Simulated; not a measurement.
Input:
A basis named .json is the Basis Set Exchange file of that set.

Input:
```yaml
crystal:
  periodic: [false, false, false]
  atoms:
    - {symbol: C, position_ang: [-0.01183665, 0.99144419, 0.16305088]}
    - {symbol: C, position_ang: [1.48020722, 0.71088388, 0.05518583]}
    - {symbol: Cl, position_ang: [-0.83320109, -0.80067899, -0.03691672]}
    - {symbol: H, position_ang: [-0.32290259, 1.38674071, -0.81937582]}
    - {symbol: H, position_ang: [1.98476567, 1.68889719, 0.00569105]}
    - {symbol: H, position_ang: [1.86225212, 0.20273138, 0.94920951]}
    - {symbol: H, position_ang: [1.83008002, 0.11920500, -0.81736090]}
basis:
  gaussian:
    orbitals: cc-pV_Q+d_Z.json
hamiltonian:
  xc: pbe
total_charge: -1
magnetization: {spin_polarized: false}
correlation: {method: rpa, electrons: outside_noble_gas}
```

What final total energy does it print?

-538.52588 Eh (RPA@PBE/cc-pV(Q+d)Z). The basis has 294 functions. The run takes around 26 core-seconds (rough).
